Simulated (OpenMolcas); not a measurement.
# NOF (nitrosyl fluoride), step by step, part 2 of 2

OpenMolcas 26.06. The steps go on from the part before.

### Step 5. A single-point energy at SC-NEVPT2(4,4)/STO-3G (run 4)

File step4.input:

```
>>> EXPORT MOLCAS_PRINT=2
&GATEWAY
BasLib=$CurrDir
BasisSet
O.STO-3G....
O1 2.644951 -0.837276 1.366922 angstrom
End of Basis
BasisSet
N.STO-3G....
N2 1.910981 -1.561986 0.884162 angstrom
End of Basis
BasisSet
F.STO-3G....
F3 -1.028520 0.238580 -0.540950 angstrom
End of Basis
&SEWARD
&RASSCF
FileOrb=$CurrDir/step2.RasOrb
Spin=1
Nactel=4 0 0
Inactive=10
Ras2=4
OrbListing=Nothing
OrbAppear=Compact
&CASPT2
SC-NEVPT2
Frozen=3
```

The basis set STO-3G is read from a file made from the Basis Set Exchange's data (not shown).

The run is started by

```
$ export MOLCAS_MEM=1860
$ pymolcas step4.input > step4.log
```

The log of the run, shortened:

```text
--- Start Module: gateway ---
[...]
--- Stop Module: gateway /rc=_RC_ALL_IS_WELL_ ---
[...]
      Basis functions           15
[...]
--- Start Module: rasscf ---
[...]
      Number of active orbitals                  4
[...]
      Spin quantum number                      0.0
[...]
      Active orbitals                            4
[...]
      Number of CSFs                            20
[...]
      Number of root(s) required                 1
[...]
      Convergence after  4 iterations
[...]
      printout of CI-coefficients larger than  0.05 for root  1
      energy=    -225.557883
      conf/sym  1111     Coeff  Weight
             1  2200  -0.68762 0.47282
             6  2020   0.68736 0.47246
            14  0202   0.16243 0.02638
            20  0022  -0.16236 0.02636
      Natural orbitals and occupation numbers for root  1
      sym 1:   1.892541   1.000382   0.999618   0.107459
      ************************************************************************************************************************
      *                                                    Final results                                                     *
[...]
::    RASSCF root number  1 Total energy:   -225.55788317
[...]
      Total electronic charge=   24.000000
      Total            charge=   -0.000000
[...]
      Dipole Moment (debye):
      Origin of the operator (angstrom)=    1.0108   -0.6272    0.4892
                   X=  2.5674E-01               Y=  2.5276E-01               Z=  1.6873E-01           Total=  3.9784E-01
      Quadrupole Moment (debye*angstrom):
[...]
--- Stop Module: rasscf /rc=_RC_ALL_IS_WELL_ ---
--- Start Module: caspt2 ---
[...]
 ###    WARNING: User changed nr of frozen orbitals.                         ###
 ###############################################################################
[...]
      E2 (Variational):          -0.0649851103
[...]
      E2 (Variational):          -0.0646823038
      Total energy:            -225.6225654782
[...]
      Reference weight:           0.97266
[...]
::    SC-NEVPT2 Root  1     Total energy:   -225.62256548
[...]
--- Stop Module: caspt2 /rc=_RC_ALL_IS_WELL_ ---
[...]
```

It took 1.8 s on 1 thread of Arm Neoverse V1, shared host; peak memory 0.37 GiB.

### Step 6. A single-point energy at MRCI(4,4)/STO-3G (run 5)

File step5.input:

```
&GATEWAY
 BasLib=$CurrDir
 BasisSet
 O.STO-3G....
 O1 2.644951 -0.837276 1.366922 angstrom
 End of Basis
 BasisSet
 N.STO-3G....
 N2 1.910981 -1.561986 0.884162 angstrom
 End of Basis
 BasisSet
 F.STO-3G....
 F3 -1.028520 0.238580 -0.540950 angstrom
 End of Basis

&SEWARD

&RASSCF
 FileOrb=$CurrDir/step2.RasOrb
 Spin=1
 Nactel=4 0 0
 Inactive=10
 Ras2=4
 OrbListing=Nothing
 OrbAppear=Compact

&MOTRA
 LumOrb
 Frozen=3

&GUGA
 Electrons=18
 Spin=1
 Inactive=7
 Active=4
 CIAll=1

&MRCI
 SDCI
```

The basis set STO-3G is read from a file made from the Basis Set Exchange's data (not shown).

The run is started by

```
$ export MOLCAS_MEM=1860
$ pymolcas step5.input > step5.log
```

The log of the run, shortened:

```text
--- Start Module: gateway ---
[...]
--- Stop Module: gateway /rc=_RC_ALL_IS_WELL_ ---
[...]
      Basis functions           15
[...]
      Number of active orbitals                  4
[...]
      Spin quantum number                      0.0
[...]
      Active orbitals                            4
[...]
      Number of CSFs                            20
[...]
      Number of root(s) required                 1
[...]
      Convergence after  4 iterations
[...]
      printout of CI-coefficients larger than  0.05 for root  1
      energy=    -225.557883
      conf/sym  1111     Coeff  Weight
             1  2200  -0.68762 0.47282
             6  2020   0.68736 0.47246
            14  0202   0.16243 0.02638
            20  0022  -0.16236 0.02636
      Natural orbitals and occupation numbers for root  1
      sym 1:   1.892541   1.000382   0.999618   0.107459
      ************************************************************************************************************************
      *                                                    Final results                                                     *
[...]
::    RASSCF root number  1 Total energy:   -225.55788317
[...]
      Dipole Moment (debye):
      Origin of the operator (angstrom)=    1.0108   -0.6272    0.4892
                   X=  2.5674E-01               Y=  2.5276E-01               Z=  1.6873E-01           Total=  3.9784E-01
      Quadrupole Moment (debye*angstrom):
[...]
      *** WARNING: Default frozen orbitals is overwritten by user input.
      *** Default values:   3
[...]
--- Start Module: guga ---
[...]
--- Stop Module: guga /rc=_RC_ALL_IS_WELL_ ---
--- Start Module: mrci ---
[...]
       (But an ACPF correction will be computed)
       USE THE DEFAULT ACPF G-VALUE GFAC=  0.11111111111111110
[...]
                      CI ENERGY:  -225.63748857
[...]
                ACPF CORRECTION:    -0.00383797
[...]
      Total electronic charge=   24.000000
      Total            charge=   -0.000000
[...]
     ACPF CORRECTION:     -0.00383797
[...]
  CI State   1     Total energy:   -225.63748857     QDav:     -0.00434389     QACPF:     -0.00383797
[...]
--- Stop Module: mrci /rc=_RC_ALL_IS_WELL_ ---
[...]
```

It took 3.3 s on 1 thread of Arm Neoverse V1, shared host; peak memory 0.37 GiB.

### Step 7. Outcome

This closing draws on all 2 parts.

| quantity | value |
| --- | --- |
| run 1, UHF/STO-3G: total energy | -225.51283 Eh |
| run 1, UHF/STO-3G: dipole moment | 0.24 D |
| run 1, UHF/STO-3G: HOMO energy | -8.71 eV |
| run 1, UHF/STO-3G: LUMO energy | 6.62 eV |
| run 1, UHF/STO-3G: HOMO–LUMO gap | 15.33 eV |
| run 1, UHF/STO-3G: ⟨S²⟩ | 1.157 |
| run 2, CASSCF(4,4)/STO-3G: total energy | -225.55788 Eh |
| run 2, CASSCF(4,4)/STO-3G: dipole moment (CASSCF density) | 0.40 D |
| run 4, SC-NEVPT2(4,4)/STO-3G: total energy | -225.62257 Eh |
| run 4, SC-NEVPT2(4,4)/STO-3G: dipole moment (CASSCF density) | 0.40 D |
| run 5, MRCI(4,4)/STO-3G: total energy | -225.63749 Eh |
| run 5, MRCI(4,4)/STO-3G: dipole moment (CASSCF density) | 0.40 D |
| run 3, CASPT2(4,4)/STO-3G | no result (crashed) |

In words: ⟨S²⟩ (run 1, UHF/STO-3G) is 1.16 where a pure singlet has 0.00: the reference is spin-contaminated. 1 of the 5 runs did not end normally.
